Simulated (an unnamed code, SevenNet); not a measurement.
Elastic constant C44 (GPa) of 32 elemental metals, computed with the machine-learned potential SevenNet-0 (trained on PBE and PBE+U data) and with PBE (unnamed code, PAW). The set holds measured phases with no doubt noted on the run or the magnetic state but for the caveats below. 4 more of the class have both values but aren't in it, for one of these reasons: built or high-temperature cells, doubts on the run or the magnetic state, unlike cells, values of zero, layered or molecular crystals. Solids without a value at one level (not run, failed, or a magnetic order lost), or held back for tests, aren't counted.

Every twentieth of the way through the set, in order of the shift (worked out from unrounded values):

```tsv
solid	SevenNet-0	PBE	shift (%)
bcc K	7.56	2.77	-63
fcc Pd	72.9	60.7	-16.7
fcc Sr	11.2	9.95	-10.9
fcc Ni	117	133	+13.7
fcc Al	24.1	27.7	+15.0
bcc Na	4.57	6.30	+38
hcp Co	68.8	98.3	+43
fcc Cu	50.2	80.6	+61
hcp Mg	10.9	18.4	+69
fcc Rh	90.5	185	+104
hcp Sc	13.6	29.6	+118
fcc Pb	7.29	16.6	+128
hcp Ti	15.1	44.3	+193
fcc Ir	85.9	256	+198
α-phase Ga	10.7	35.9	+237
hcp Be	49.5	168	+240
fcc Au	8.67	30.3	+249
double-hcp La	4.08	14.8	+263
hcp Re	37.4	161	+330
hcp Os	59.9	258	+330
hcp Cd	0.43	8.52	+1867
```

The shift from SevenNet-0 to PBE has a median of +117 %, and eight in ten lie between -10.1 % and +328 %; PBE is the larger in 27 of 32. Each level is at its own cell, so the shift holds the change of volume too.

The unnamed code's runs of these crystals have no spin polarisation, but for bcc Fe, hcp Co, fcc Ni.

Density-functional runs with spin start from parallel moments for bcc Fe, parallel moments for hcp Co, parallel moments for fcc Ni.

Spin–orbit coupling is left out, also for the solids with elements from indium on (fcc Pt, hcp Os, double-hcp La, fcc Ir, hcp Re, hcp Hf, fcc Pb, hcp Lu, fcc Au); its size isn't shown.

Each level is taken at its own relaxed cell. The unnamed code's density-functional and Hartree–Fock values are scalar-relativistic unless marked +SOC, with PAW data made under PBE.
